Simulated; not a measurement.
## Rock-salt MgSe: band gap by level of theory

No measured gap is given here.

```csv
level (code),value (eV),cell (Å³/atom)
LDA+SOC,1.51 (indirect),20.35
PBE-D3(BJ),1.85 (indirect),19.94
r²SCAN-D4,…,20.24
```

Question: What belongs in the gaps?

Answer: 
- r²SCAN-D4, value (eV): 2.50 (indirect)

Computed values are for a static lattice. Spin–orbit coupling is included only where a level's name says +SOC; with heavier elements it mostly lowers gaps and can invert bands.  Values are at the level's own equilibrium cell; LDA+SOC at the measured cell. Cutoffs differ between the levels. The program's density-functional and Hartree–Fock values are scalar-relativistic unless marked +SOC, with PAW data made under PBE.
